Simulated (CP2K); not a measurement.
# A workflow on C4H4N2 (pyrazine), part 2 of 2

CP2K 2026.2.

### Step 5. The doublet cation: energy and forces at USVWN5/DZVP-MOLOPT-SR-GTH (core potential) (run 6)

qs.inp

```
&GLOBAL
  PROJECT_NAME qs
  RUN_TYPE ENERGY_FORCE
  PRINT_LEVEL MEDIUM
&END GLOBAL

&FORCE_EVAL
  METHOD QUICKSTEP
  &DFT
    BASIS_SET_FILE_NAME BASIS_MOLOPT
    POTENTIAL_FILE_NAME GTH_POTENTIALS
    CHARGE 1
    MULTIPLICITY 2
    UKS T
    # Quickstep
    &QS
      METHOD GPW
      EPS_DEFAULT 1.0E-10
    &END QS
    &MGRID
      CUTOFF 400
      REL_CUTOFF 50
      NGRIDS 4
    &END MGRID
    &POISSON
      PERIODIC NONE
      POISSON_SOLVER MULTIPOLE
    &END POISSON
    &SCF
      SCF_GUESS ATOMIC
      EPS_SCF 1.0E-08
      MAX_SCF 100
      ADDED_MOS 3
      &DIAGONALIZATION
        ALGORITHM STANDARD
      &END DIAGONALIZATION
      &MIXING
        METHOD BROYDEN_MIXING
        ALPHA 0.4
        NBUFFER 4
      &END MIXING
    &END SCF
    # functional
    &XC
      &XC_FUNCTIONAL
        &LDA_X
        &END LDA_X
        &LDA_C_VWN
        &END LDA_C_VWN
      &END XC_FUNCTIONAL
    &END XC
    # extra output
    &PRINT
      &MOMENTS
        PERIODIC F
        REFERENCE COM
        MAX_MOMENT 1
      &END MOMENTS
      &MO ON
        ENERGIES T
        OCCUPATION_NUMBERS T
        NDIGITS 6
        &EACH
          QS_SCF 0
        &END EACH
        ADD_LAST NUMERIC
      &END MO
      &HIRSHFELD OFF
      &END HIRSHFELD
    &END PRINT
  &END DFT
  # structure
  &SUBSYS
    # vacuum box
    &CELL
      ABC 9 11.4 9.9
      PERIODIC NONE
    &END CELL
    &COORD
      UNIT bohr
      C      0.9006435    -1.7908934    -1.5121588
      C     -0.9422174    -2.2999857     0.2845928
      N     -1.8379476    -0.5217534     1.8079010
      C     -0.8692740     1.7716182     1.5131037
      C      0.9735869     2.2807105    -0.2834589
      N      1.8695061     0.5024782    -1.8067671
      H      1.6089128    -3.2741395    -2.7414257
      H     -1.7109580    -4.1914125     0.4954862
      H     -1.5775434     3.2548643     2.7423706
      H      1.7423275     4.1721373    -0.4945413
    &END COORD
    &TOPOLOGY
      &CENTER_COORDINATES
      &END CENTER_COORDINATES
    &END TOPOLOGY
    &KIND C
      BASIS_SET DZVP-MOLOPT-SR-GTH-q4
      POTENTIAL GTH-PADE-q4
    &END KIND
    &KIND N
      BASIS_SET DZVP-MOLOPT-SR-GTH-q5
      POTENTIAL GTH-PADE-q5
    &END KIND
    &KIND H
      BASIS_SET DZVP-MOLOPT-SR-GTH-q1
      POTENTIAL GTH-PADE-q1
    &END KIND
  &END SUBSYS
  # extra output
  &PRINT
    &FORCES ON
    &END FORCES
  &END PRINT
&END FORCE_EVAL
```

Command:

```console
OMP_NUM_THREADS=2 cp2k.psmp -i qs.inp -o qs.out
```

Standard output:

```text
CP2K| version string:                                       CP2K version 2026.2
 CP2K| Input file name                                                    qs.inp

 GLOBAL| Basis set file name                                        BASIS_MOLOPT
 GLOBAL| Potential file name                                      GTH_POTENTIALS
 GLOBAL| Coordinate file name                                      __STD_INPUT__
 GLOBAL| Method name                                                        CP2K
 GLOBAL| Project name                                                         qs
 GLOBAL| Run type                                                   ENERGY_FORCE
 GLOBAL| FFT library                                                       FFTW3
 GLOBAL| Diagonalization library                                       ScaLAPACK
 GLOBAL| Global print level                                               MEDIUM
 GLOBAL| Total number of message passing processes                             1
 GLOBAL| Number of threads for this process                                    2
 GLOBAL| CPU model name                                            AMD EPYC 9R14

 CELL| Volume [angstrom^3]:                                          1015.740000
 CELL| Vector a [angstrom]:       9.000     0.000     0.000   |a| =     9.000000
 CELL| Vector b [angstrom]:       0.000    11.400     0.000   |b| =    11.400000
 CELL| Vector c [angstrom]:       0.000     0.000     9.900   |c| =     9.900000
 CELL| Angle (b,c), alpha [degree]:                                    90.000000
 CELL| Angle (a,c), beta  [degree]:                                    90.000000
 CELL| Angle (a,b), gamma [degree]:                                    90.000000
 CELL| Numerically orthorhombic:                                             YES
 CELL| Periodicity                                                          NONE

 GENERATE|  Preliminary Number of Bonds generated:                             0
 GENERATE|  Achieved consistency in connectivity generation.

 PW_GRID| Information for grid number                                          1
 PW_GRID| Cutoff [a.u.]                                                     24.5
 PW_GRID| spherical cutoff:                                                   NO
 PW_GRID|   Bounds   1              0      49                Points:          50
 PW_GRID|   Bounds   2              0      49                Points:          50
 PW_GRID|   Bounds   3              0      49                Points:          50
 PW_GRID| Volume element (a.u.^3)  0.5484E-01     Volume (a.u.^3)      6854.5534
 PW_GRID| Grid span                                                    HALFSPACE

 DFT| Spin unrestricted (spin-polarized) Kohn-Sham calculation               UKS
 DFT| Multiplicity                                                             2
 DFT| Number of spin states                                                    2
 DFT| Charge                                                                   1
 DFT| Self-interaction correction (SIC)                                       NO
 DFT| Cutoffs: density                                              1.000000E-10
 DFT|          gradient                                             1.000000E-10
 DFT|          tau                                                  1.000000E-10
 DFT|          cutoff_smoothing_range                               0.000000E+00
 DFT| XC density smoothing                                                  NONE
 DFT| XC derivatives                                                          PW

 FUNCTIONAL| LDA_X:
 FUNCTIONAL| {scale=1.000, spin-polarized}
 FUNCTIONAL| LDA_C_VWN:
 FUNCTIONAL| {scale=1.000, spin-polarized}

 QS| Method:                                                                 GPW
 QS| Density plane wave grid type                        NON-SPHERICAL FULLSPACE
 QS| Number of grid levels:                                                    4
 QS| Density cutoff [a.u.]:                                                200.0
 QS| Multi grid cutoff [a.u.]: 1) grid level                               200.0
 QS|                           2) grid level                                66.7
 QS|                           3) grid level                                22.2
 QS|                           4) grid level                                 7.4
 QS| Grid level progression factor:                                          3.0
 QS| Relative density cutoff [a.u.]:                                        25.0
 QS| Interaction thresholds: eps_pgf_orb:                                1.0E-05
 QS|                         eps_filter_matrix:                          0.0E+00
 QS|                         eps_core_charge:                            1.0E-12
 QS|                         eps_rho_gspace:                             1.0E-10
 QS|                         eps_rho_rspace:                             1.0E-10
 QS|                         eps_gvg_rspace:                             1.0E-05
 QS|                         eps_ppl:                                    1.0E-02
 QS|                         eps_ppnl:                                   1.0E-07

 ATOMIC KIND INFORMATION

  1. Atomic kind: C                                     Number of atoms:       4

     Orbital Basis Set                                     DZVP-MOLOPT-SR-GTH-q4

[... 148 lines left out ...]
  Decoupling Energy:                                               0.0920281607
[... 3 lines left out ...]
  Decoupling Energy:                                               0.0904352965
[... 3 lines left out ...]
  Decoupling Energy:                                               0.0895094147
[... 3 lines left out ...]
  Decoupling Energy:                                               0.0892223083
[... 3 lines left out ...]
  Decoupling Energy:                                               0.0890267638
[... 3 lines left out ...]
  Decoupling Energy:                                               0.0890355476
[... 3 lines left out ...]
  Decoupling Energy:                                               0.0890428783
[... 3 lines left out ...]
  Decoupling Energy:                                               0.0890449538
[... 3 lines left out ...]
  Decoupling Energy:                                               0.0890479049
[... 3 lines left out ...]
  Decoupling Energy:                                               0.0890489712
[... 3 lines left out ...]
  Decoupling Energy:                                               0.0890490619
[... 3 lines left out ...]
  Decoupling Energy:                                               0.0890491029
[... 3 lines left out ...]
  Decoupling Energy:                                               0.0890491003
[... 3 lines left out ...]
  Decoupling Energy:                                               0.0890490926
[... 3 lines left out ...]
  Decoupling Energy:                                               0.0890491029
[... 3 lines left out ...]
  Decoupling Energy:                                               0.0890491039
[... 3 lines left out ...]
  Decoupling Energy:                                               0.0890491045
[... 3 lines left out ...]
  Decoupling Energy:                                               0.0890490839
[... 3 lines left out ...]
  Decoupling Energy:                                               0.0890490607
[... 3 lines left out ...]
  Decoupling Energy:                                               0.0890490679
[... 3 lines left out ...]
  Decoupling Energy:                                               0.0890490932
[... 3 lines left out ...]
  Decoupling Energy:                                               0.0890490941
[... 3 lines left out ...]
  Decoupling Energy:                                               0.0890490851
[... 3 lines left out ...]
  Decoupling Energy:                                               0.0890490508
[... 3 lines left out ...]
  Decoupling Energy:                                               0.0890490275
[... 3 lines left out ...]
  Decoupling Energy:                                               0.0890490403
[... 3 lines left out ...]
  Decoupling Energy:                                               0.0890490930
[... 3 lines left out ...]
  Decoupling Energy:                                               0.0890490857
[... 3 lines left out ...]
  Decoupling Energy:                                               0.0890490849
[... 3 lines left out ...]
  Decoupling Energy:                                               0.0890490872
[... 3 lines left out ...]
  Decoupling Energy:                                               0.0890490835
[... 3 lines left out ...]
  Decoupling Energy:                                               0.0890490790
[... 3 lines left out ...]
  Decoupling Energy:                                               0.0890490800
[... 3 lines left out ...]
  Decoupling Energy:                                               0.0890490866
[... 3 lines left out ...]
  Decoupling Energy:                                               0.0890491025
[... 3 lines left out ...]
  Decoupling Energy:                                               0.0890490972
[... 3 lines left out ...]
  Decoupling Energy:                                               0.0890490899
[... 3 lines left out ...]
  Decoupling Energy:                                               0.0890490910
[... 3 lines left out ...]
  Decoupling Energy:                                               0.0890490909
    77 Broy./Diag. 0.40E+00    1.6     0.00000085       -44.6538580651  6.14E-09
  Decoupling Energy:                                               0.0890490903
    78 Broy./Diag. 0.40E+00    1.5     0.00000235       -44.6538580389  2.62E-08
  Decoupling Energy:                                               0.0890490898
    79 Broy./Diag. 0.40E+00    1.5     0.00001028       -44.6538580123  2.65E-08
  Decoupling Energy:                                               0.0890490889
    80 Broy./Diag. 0.40E+00    1.5     0.00000194       -44.6538579709  4.14E-08
  Decoupling Energy:                                               0.0890490879
    81 Broy./Diag. 0.40E+00    1.5     0.00000920       -44.6538579140  5.69E-08
  Decoupling Energy:                                               0.0890490888
    82 Broy./Diag. 0.40E+00    1.5     0.00003127       -44.6538579115  2.57E-09
  Decoupling Energy:                                               0.0890490872
    83 Broy./Diag. 0.40E+00    1.5     0.00003965       -44.6538578550  5.65E-08
  Decoupling Energy:                                               0.0890490899
    84 Broy./Diag. 0.40E+00    1.4     0.00002602       -44.6538578756 -2.06E-08
  Decoupling Energy:                                               0.0890490898
    85 Broy./Diag. 0.40E+00    1.4     0.00001026       -44.6538579394 -6.38E-08
  Decoupling Energy:                                               0.0890490893
    86 Broy./Diag. 0.40E+00    1.4     0.00000062       -44.6538579228  1.66E-08
  Decoupling Energy:                                               0.0890490902
    87 Broy./Diag. 0.40E+00    1.4     0.00000182       -44.6538579443 -2.15E-08
  Decoupling Energy:                                               0.0890490912
    88 Broy./Diag. 0.40E+00    1.4     0.00000865       -44.6538580321 -8.78E-08
  Decoupling Energy:                                               0.0890490913
    89 Broy./Diag. 0.40E+00    1.4     0.00000586       -44.6538581116 -7.95E-08
  Decoupling Energy:                                               0.0890490905
    90 Broy./Diag. 0.40E+00    1.4     0.00000208       -44.6538581148 -3.12E-09
  Decoupling Energy:                                               0.0890490904
    91 Broy./Diag. 0.40E+00    1.4     0.00000537       -44.6538580962  1.86E-08
  Decoupling Energy:                                               0.0890490899
    92 Broy./Diag. 0.40E+00    1.4     0.00000662       -44.6538580812  1.50E-08
  Decoupling Energy:                                               0.0890490893
    93 Broy./Diag. 0.40E+00    1.4     0.00000437       -44.6538580345  4.67E-08
  Decoupling Energy:                                               0.0890490890
    94 Broy./Diag. 0.40E+00    1.4     0.00000179       -44.6538579867  4.78E-08
  Decoupling Energy:                                               0.0890490891
    95 Broy./Diag. 0.40E+00    1.7     0.00000092       -44.6538579678  1.89E-08
  Decoupling Energy:                                               0.0890490894
    96 Broy./Diag. 0.40E+00    1.5     0.00000166       -44.6538579485  1.93E-08
  Decoupling Energy:                                               0.0890490896
    97 Broy./Diag. 0.40E+00    1.4     0.00000062       -44.6538579161  3.25E-08
  Decoupling Energy:                                               0.0890490897
    98 Broy./Diag. 0.40E+00    1.4     0.00000177       -44.6538578731  4.30E-08
  Decoupling Energy:                                               0.0890490896
    99 Broy./Diag. 0.40E+00    1.4     0.00000039       -44.6538578368  3.63E-08
  Decoupling Energy:                                               0.0890490895
   100 Broy./Diag. 0.40E+00    1.4     0.00000010       -44.6538578347  2.05E-09

  Leaving inner SCF loop after reaching   100 steps.

  Electronic density on regular grids:        -28.9999999999        0.0000000001
  Core density on regular grids:               29.9999999979       -0.0000000021
  Total charge density on r-space grids:        0.9999999980
  Total charge density g-space grids:           0.9999999980

  Overlap energy of the core charge distribution:               0.00000486802237
  Self energy of the core charge distribution:               -106.17296813427399
  Core Hamiltonian energy:                                     32.43648072910889
  Hartree energy:                                              41.92135996034283
  Exchange-correlation energy:                                -12.83873525793645

  Total energy:                                               -44.65385783473635

 *******************************************************************************
 *   ___                                                                       *
 *  /   \                                                                      *
 * [ABORT]                                                                     *
 *  \___/     SCF run NOT converged. To continue the calculation regardless,   *
 *    |             please set the keyword IGNORE_CONVERGENCE_FAILURE.         *
 *  O/|                                                                        *
 * /| |                                                                        *
 * / \                                                            qs_scf.F:702 *
 *******************************************************************************

 ===== Routine Calling Stack =====

            4 scf_env_do_scf
            3 qs_energies
            2 qs_forces
            1 CP2K
```

Run time: 2.4 min. Hardware: 2 threads of AMD EPYC 9R14 (Zen 4), shared host; peak memory 1.7 GiB.

No converged result was reached.

### Step 6. All runs side by side

```tsv
run	level	SCF convergence threshold	iteration cap	partner	energy (Eh)	HOMO energy (eV)	LUMO energy (eV)	largest force (eV/Å)	wall time
1	SVWN5/DZVP-MOLOPT-SR-GTH (core potential)	1e-05	80	base	-44.988619	-5.78	-2.62	0.280	10 s
2	USVWN5/DZVP-MOLOPT-SR-GTH (core potential)	1e-05	100	cation	-44.653858	-13.28	-12.45	3.047	32 s
3	SVWN5/DZVP-MOLOPT-SR-GTH (core potential)	1e-06	80	base	-44.988619	-5.78	-2.62	0.280	11 s
4	USVWN5/DZVP-MOLOPT-SR-GTH (core potential)	1e-06	100	cation	-44.653858	-13.28	-12.45	3.046	61 s
5	SVWN5/DZVP-MOLOPT-SR-GTH (core potential)	1e-08	80	base	-44.988619	-5.78	-2.62	0.280	14 s
6	USVWN5/DZVP-MOLOPT-SR-GTH (core potential)	1e-08	100	cation	not converged	–	–	–	2.4 min
```

### Step 7. What came out

The summary covers parts 1 to 2.

```
                                                 quantity         value
            run 5, SVWN5/DZVP-MOLOPT-SR-GTH: total energy  -44.98862 Eh
           run 5, SVWN5/DZVP-MOLOPT-SR-GTH: dipole moment        0.00 D
             run 5, SVWN5/DZVP-MOLOPT-SR-GTH: HOMO energy      -5.78 eV
             run 5, SVWN5/DZVP-MOLOPT-SR-GTH: LUMO energy      -2.62 eV
           run 5, SVWN5/DZVP-MOLOPT-SR-GTH: HOMO–LUMO gap       3.16 eV
run 5, SVWN5/DZVP-MOLOPT-SR-GTH: largest force on an atom    0.280 eV/Å
       vertical ionisation energy (to the doublet cation)      9.109 eV
```

**Reading.** The vertical ionisation energy comes to 9.11 eV (210 kcal/mol). −ε(HOMO) before ionisation, 5.78 eV, is 3.33 eV below this ionisation energy. All runs together took 4.6 min, the longest 2.4 min. 1 of the 6 runs did not end normally.
